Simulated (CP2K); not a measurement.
# CH4Si (SMILES C[SiH]) at B3LYP/6-31G(d) (spherical functions)

What is the energy change on altering one bond length of CH4Si at B3LYP/6-31G* (spherical functions)? 

Program for the calculation: CP2K 2026.2.

5 further runs of the same task are left out: 1 that didn't finish, 4 set aside as unsound or not needed.

## Step 1: Starting point

CH4Si: 6 atoms, total charge 0, spin state singlet. As SMILES, `C[SiH]`. The coordinates come from a PBE0-D4/def2-TZVP relaxation.

Bond lengths: C1–Si2 1.892 Å, C1–H3 1.098 Å, C1–H4 1.091 Å, C1–H5 1.098 Å, Si2–H6 1.531 Å. Angles: C1–Si2–H6 94.2°, Si2–C1–H3 109.7°, Si2–C1–H4 113.8°, Si2–C1–H5 109.5°, H3–C1–H4 109.0°, H3–C1–H5 105.5°, H4–C1–H5 109.0°.

## Step 2: The energy at B3LYP/6-31G(d) (spherical functions)

Input file qs.inp:

```
&GLOBAL
    PROJECT qs
    RUN_TYPE ENERGY
    PRINT_LEVEL MEDIUM
&END

&FORCE_EVAL
    METHOD QS
    &DFT
        BASIS_SET_FILE_NAME ./6_31gs.basis
        POTENTIAL_FILE_NAME POTENTIAL
        # Quickstep
        &QS
            METHOD GAPW
            EPS_DEFAULT 1.0E-10
        &END
        &MGRID
            CUTOFF 280
            REL_CUTOFF 50
            NGRIDS 4
        &END
        # cluster boundary conditions
        &POISSON
            PERIODIC NONE
            POISSON_SOLVER MULTIPOLE
        &END
        # self-consistent field
        &SCF
            SCF_GUESS ATOMIC
            EPS_SCF 1.0E-07
            MAX_SCF 150
            ADDED_MOS 5
            &DIAGONALIZATION
                ALGORITHM STANDARD
            &END
            &MIXING
                METHOD DIRECT_P_MIXING
                ALPHA 0.4
            &END
        &END
        &XC
            &XC_FUNCTIONAL
                &HYB_GGA_XC_B3LYP
                &END
            &END
            &HF
                FRACTION 0.2
                &SCREENING
                    EPS_SCHWARZ 1.0E-10
                &END
                &MEMORY
                    MAX_MEMORY 1050
                &END
            &END
        &END
        &PRINT
            &MOMENTS
                PERIODIC F
                REFERENCE COM
                MAX_MOMENT 1
            &END
            &MO ON
                ENERGIES T
                OCCUPATION_NUMBERS T
                NDIGITS 6
                &EACH
                    QS_SCF 0
                &END
                ADD_LAST NUMERIC
            &END
            &LOWDIN ON
            &END
            &HIRSHFELD OFF
            &END
        &END
    &END
    # structure
    &SUBSYS
        &CELL
            ABC 9.1 9.9 9.5
            PERIODIC NONE
        &END
        &COORD
            C      4.576300     4.491800     4.323100
            Si     5.587100     5.067600     5.815700
            H      3.512900     4.447700     4.591200
            H      4.884800     3.522200     3.930400
            H      4.645800     5.239800     3.522600
            H      4.812000     6.377800     5.977400
        &END
        &KIND C
            BASIS_SET 6-31Gs
            POTENTIAL ALL
            LEBEDEV_GRID 194
            RADIAL_GRID 100
        &END
        &KIND Si
            BASIS_SET 6-31Gs
            POTENTIAL ALL
            LEBEDEV_GRID 194
            RADIAL_GRID 100
        &END
        &KIND H
            BASIS_SET 6-31Gs
            POTENTIAL ALL
            LEBEDEV_GRID 194
            RADIAL_GRID 100
        &END
    &END
&END
```

Command:

```console
$ OMP_NUM_THREADS=1 cp2k.psmp qs.inp > qs.out
```

Log:

```text
CP2K| version string:                                       CP2K version 2026.2
[...]
 GLOBAL| Method name                                                        CP2K
[...]
 GLOBAL| Run type                                                         ENERGY
[...]
 DFT| Spin restricted Kohn-Sham (RKS) calculation                            RKS
 DFT| Multiplicity                                                             1
[...]
 DFT| Charge                                                                   0
[...]
 FUNCTIONAL| HYB_GGA_XC_B3LYP:
[...]
 QS| Method:                                                                GAPW
[...]
 QS| Density cutoff [a.u.]:                                                140.0
[...]
 QS| Relative density cutoff [a.u.]:                                        25.0
[...]
                             - Atoms:                                          6
[...]
                             - Spherical basis functions:                     40
[...]
 Number of electrons:                                                         24
[...]
     1 P_Mix/Diag. 0.40E+00    2.3     0.45372053      -330.0167381352 -3.30E+02
[...]
    13 DIIS/Diag.  0.11E-06    1.2     0.00000008      -329.9388663047 -2.73E-12
  *** SCF run converged in    13 steps ***
[...]
  Overlap energy of the core charge distribution:               0.00000231656220
  Self energy of the core charge distribution:               -160.41504969925631
  Core Hamiltonian energy:                                   -167.20518114790630
  Hartree energy:                                              48.42192690865902
  Exchange-correlation energy:                                 -7.35132493021575
  Hartree-Fock Exchange energy:                                -5.38170060071006
[...]
                     Mulliken Population Analysis
 #  Atom  Element  Kind  Atomic population                           Net charge
       1     C        1          6.697541                             -0.697541
       2     Si       2         13.711681                              0.288319
       3     H        3          0.819940                              0.180060
       4     H        3          0.828859                              0.171141
       5     H        3          0.821679                              0.178321
       6     H        3          1.120298                             -0.120298
 # Total charge                             24.000000                 -0.000000
[...]
  Dipole moment [Debye]
    X= -0.9333931E+00 Y= -0.7484554E-01 Z= -0.1020850E+01  Total=      1.3852654
 ENERGY| Total FORCE_EVAL ( QS ) energy [hartree]           -329.938866304673297
[...]
```

It took 18 s on 1 thread of AMD EPYC 9R45 (Zen 5), shared host; peak memory 0.54 GiB.

## Step 3: The distorted shape at the same level

Input file molecule.xyz:

```xyz
6

C      1.182545    -0.313081    -0.692011
Si     2.193345     0.262719     0.800589
H     -1.156900    -0.410100    -0.102200
H      1.491045    -1.282681    -1.084711
H      1.252045     0.434919    -1.492511
H      1.418245     1.572919     0.962289
```

Input file mol.inp:

```
&GLOBAL
 PROJECT_NAME mol
 RUN_TYPE ENERGY
 PRINT_LEVEL MEDIUM
&END

&FORCE_EVAL
 METHOD QS
 &DFT
  BASIS_SET_FILE_NAME ./6_31gs.basis
  POTENTIAL_FILE_NAME POTENTIAL
  CHARGE 0
  MULTIPLICITY 1
  &QS
   METHOD GAPW
   EPS_DEFAULT 1.0E-10
  &END
  ! plane-wave cutoff in Ry
  &MGRID
   CUTOFF 280
   REL_CUTOFF 50
   NGRIDS 4
  &END
  &POISSON
   PERIODIC NONE
   POISSON_SOLVER MULTIPOLE
  &END
  &SCF
   SCF_GUESS ATOMIC
   EPS_SCF 1.0E-07
   MAX_SCF 100
   ADDED_MOS 3
   &DIAGONALIZATION
    ALGORITHM STANDARD
   &END
   &MIXING
    METHOD DIRECT_P_MIXING
    ALPHA 0.4
   &END
  &END
  ! exchange and correlation
  &XC
   &XC_FUNCTIONAL
    &HYB_GGA_XC_B3LYP
    &END
   &END
   &HF
    FRACTION 0.2
    &SCREENING
     EPS_SCHWARZ 1.0E-10
     SCREEN_ON_INITIAL_P F
    &END
    &INTERACTION_POTENTIAL
     POTENTIAL_TYPE COULOMB
    &END
    &MEMORY
     MAX_MEMORY 1050
    &END
   &END
  &END
  ! extra output
  &PRINT
   &MOMENTS
    PERIODIC F
    REFERENCE COM
    MAX_MOMENT 1
   &END
   &MO ON
    ENERGIES T
    OCCUPATION_NUMBERS T
    NDIGITS 6
    &EACH
     QS_SCF 0
    &END
    ADD_LAST NUMERIC
   &END
   &LOWDIN ON
   &END
   &HIRSHFELD OFF
   &END
  &END
 &END
 ! atoms, cell and kinds
 &SUBSYS
  &CELL
   ABC [angstrom] 10.4 9.9 9.5
   PERIODIC NONE
  &END
  &TOPOLOGY
   COORD_FILE_NAME molecule.xyz
   COORD_FILE_FORMAT XYZ
   &CENTER_COORDINATES
   &END
  &END
  &KIND C
   BASIS_SET 6-31Gs
   POTENTIAL ALL
   LEBEDEV_GRID 194
   RADIAL_GRID 100
  &END
  &KIND Si
   BASIS_SET 6-31Gs
   POTENTIAL ALL
   LEBEDEV_GRID 194
   RADIAL_GRID 100
  &END
  &KIND H
   BASIS_SET 6-31Gs
   POTENTIAL ALL
   LEBEDEV_GRID 194
   RADIAL_GRID 100
  &END
 &END
&END
```

Command:

```console
$ OMP_NUM_THREADS=1 cp2k.psmp -i mol.inp -o mol.out
```

Log:

```text
CP2K| version string:                                       CP2K version 2026.2
[...]
 GLOBAL| Method name                                                        CP2K
[...]
 GLOBAL| Run type                                                         ENERGY
[...]
 DFT| Spin restricted Kohn-Sham (RKS) calculation                            RKS
 DFT| Multiplicity                                                             1
[...]
 DFT| Charge                                                                   0
[...]
 FUNCTIONAL| HYB_GGA_XC_B3LYP:
[...]
 QS| Method:                                                                GAPW
[...]
 QS| Density cutoff [a.u.]:                                                140.0
[...]
 QS| Relative density cutoff [a.u.]:                                        25.0
[...]
                             - Atoms:                                          6
[...]
                             - Spherical basis functions:                     40
[...]
 Number of electrons:                                                         24
[...]
     1 P_Mix/Diag. 0.40E+00    2.4     0.43431565      -329.7608447824 -3.30E+02
[...]
    20 DIIS/Diag.  0.71E-07    1.3     0.00000007      -329.7749485500  0.00E+00
  *** SCF run converged in    20 steps ***
[...]
  Overlap energy of the core charge distribution:               0.00000159518258
  Self energy of the core charge distribution:               -160.41504969925631
  Core Hamiltonian energy:                                   -167.56444722693942
  Hartree energy:                                              48.78574506749040
  Exchange-correlation energy:                                 -7.20342394494830
  Hartree-Fock Exchange energy:                                -5.33244441128381
[...]
                     Mulliken Population Analysis
 #  Atom  Element  Kind  Atomic population                           Net charge
       1     C        1          6.482314                             -0.482314
       2     Si       2         13.725577                              0.274423
       3     H        3          1.057458                             -0.057458
       4     H        3          0.818979                              0.181021
       5     H        3          0.818382                              0.181618
       6     H        3          1.097290                             -0.097290
 # Total charge                             24.000000                 -0.000000
[...]
  Dipole moment [Debye]
    X=  0.6665719E+00 Y=  0.1231466E+00 Z= -0.9078474E+00  Total=      1.1329916
 ENERGY| Total FORCE_EVAL ( QS ) energy [hartree]           -329.774948549974567
[...]
```

Wall time 28 s (1 thread of AMD EPYC 9R45 (Zen 5), shared host); peak memory 0.59 GiB.

## Step 4: Outcome

Level: B3LYP/6-31G* (spherical functions).

| quantity | value |
| --- | --- |
| first shape: total energy | -329.93887 Eh |
| first shape: dipole moment | 1.39 D |
| first shape: HOMO energy | -5.97 eV |
| first shape: LUMO energy | -2.61 eV |
| first shape: HOMO–LUMO gap | 3.36 eV |
| distorted shape: total energy | -329.77495 Eh |
| distorted shape: dipole moment | 1.13 D |
| distorted shape: HOMO energy | -6.20 eV |
| distorted shape: LUMO energy | -3.79 eV |
| distorted shape: HOMO–LUMO gap | 2.41 eV |
| energy change with the C1–H3 bond stretched from 1.098 to 2.415 Å | 4.460 eV |

**Reading.** One bond (distorted shape) is far stretched, which a spin-restricted single reference describes badly; a broken-symmetry solution may lie lower. With the C1–H3 bond stretched from 1.098 to 2.415 Å the energy rises by 4.46 eV (430 kJ/mol). The first shape isn't relaxed at this level, so the change isn't measured from a minimum. A restricted reference can't describe the breaking bond well at this length.
